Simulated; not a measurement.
This script for a search for lower mean-field states of LiS (charge +1) with the Python package of the program (0.2.0) holds a mistake.

The script, `lis_states.py`:
```python
"""Does a wider search find a lower mean-field state of LiS(+)?"""

from dataclasses import dataclass

import dft as az
import numpy as np


@dataclass(frozen=True)
class Options:
    basis: str = "def-2SVP"
    xc: str = "PBE"
    dispersion: str = "d3bj"
    net_charge: int = 1


cfg = Options()

GEOMETRY = """
Li    0.00000    0.00000    0.00000
S     0.00000    0.00000    2.37000
"""


def main() -> None:
    molecule = az.Crystal.molecule()
    for line in GEOMETRY.strip().splitlines():
        symbol, *xyz = line.split()
        molecule = molecule.atom(symbol, [float(v) for v in xyz])
    symbols = [site.symbol for site in molecule.cartesian_sites]

    start = np.array([site.position_ang for site in molecule.cartesian_sites])
    for factor in [1.0, 1.3]:
        xyz = (start - start.mean(axis=0)) * factor
        scaled = az.Crystal.molecule()
        for symbol, place in zip(symbols, xyz):
            scaled = scaled.atom(symbol, place.tolist())
        setup = (
            scaled.calculation()
            .basis(gaussian=cfg.basis)
            .functional(cfg.xc, dispersion=cfg.dispersion)
            .charge(cfg.net_charge)
            .spin("collinear", total=2)
        )
        for search in ("off", "standard"):
            try:
                report = setup.scf(lower_state_search=search).run(threads=1, backend="cpu").report
            except az.DftError as error:
                print(f"x{factor} search {search}: {type(error).__name__}")
                continue
            state = report["mean_field"]["state"]
            print(f"all distances x{factor}, search {search:8s} E = {report['free_energy_ev']:.5f} eV  <S^2> = {abs(state['spin_squared']):.3f}  other states met: {len(report['mean_field']['others'])}")


if __name__ == "__main__":
    main()
```

```console
$ python lis_states.py
x1.0 search off: GaussianBasisError
x1.0 search standard: GaussianBasisError
x1.3 search off: GaussianBasisError
x1.3 search standard: GaussianBasisError
```

What is wrong, and how is it mended?

The fault: the library has no basis set of that name. The correction:

The script, `lis_states.py`:
```python
"""Does a wider search find a lower mean-field state of LiS(+)?"""

from dataclasses import dataclass

import dft as az
import numpy as np


@dataclass(frozen=True)
class Options:
    basis: str = "def2-SVP"
    xc: str = "PBE"
    dispersion: str = "d3bj"
    net_charge: int = 1


cfg = Options()

GEOMETRY = """
Li    0.00000    0.00000    0.00000
S     0.00000    0.00000    2.37000
"""


def main() -> None:
    molecule = az.Crystal.molecule()
    for line in GEOMETRY.strip().splitlines():
        symbol, *xyz = line.split()
        molecule = molecule.atom(symbol, [float(v) for v in xyz])
    symbols = [site.symbol for site in molecule.cartesian_sites]

    start = np.array([site.position_ang for site in molecule.cartesian_sites])
    for factor in [1.0, 1.3]:
        xyz = (start - start.mean(axis=0)) * factor
        scaled = az.Crystal.molecule()
        for symbol, place in zip(symbols, xyz):
            scaled = scaled.atom(symbol, place.tolist())
        setup = (
            scaled.calculation()
            .basis(gaussian=cfg.basis)
            .functional(cfg.xc, dispersion=cfg.dispersion)
            .charge(cfg.net_charge)
            .spin("collinear", total=2)
        )
        for search in ("off", "standard"):
            try:
                report = setup.scf(lower_state_search=search).run(threads=1, backend="cpu").report
            except az.DftError as error:
                print(f"x{factor} search {search}: {type(error).__name__}")
                continue
            state = report["mean_field"]["state"]
            print(f"all distances x{factor}, search {search:8s} E = {report['free_energy_ev']:.5f} eV  <S^2> = {abs(state['spin_squared']):.3f}  other states met: {len(report['mean_field']['others'])}")


if __name__ == "__main__":
    main()
```

The mended script runs so:

```console
$ python lis_states.py
all distances x1.0, search off      E = -11022.96013 eV  <S^2> = 2.003  other states met: 0
all distances x1.0, search standard E = -11022.96013 eV  <S^2> = 2.003  other states met: 4
all distances x1.3, search off      E = -11022.82800 eV  <S^2> = 2.004  other states met: 0
all distances x1.3, search standard E = -11022.82800 eV  <S^2> = 2.004  other states met: 4
```

Caveats:
- Total energies depend on the basis set; only differences at equal settings carry meaning.
- The count of other states can hold repeated and symmetry-equivalent ends of the search; scaling all distances is a test, and for more than two atoms no physical path.
- The run takes the species as open-shell (spin multiplicity 3), which needn't be its ground state.
- The spin state was assumed, and another may lie lower.
- Run time: 3.4 s on 1 thread of Arm Neoverse V1, on a shared host, peak memory 0.16 GiB.
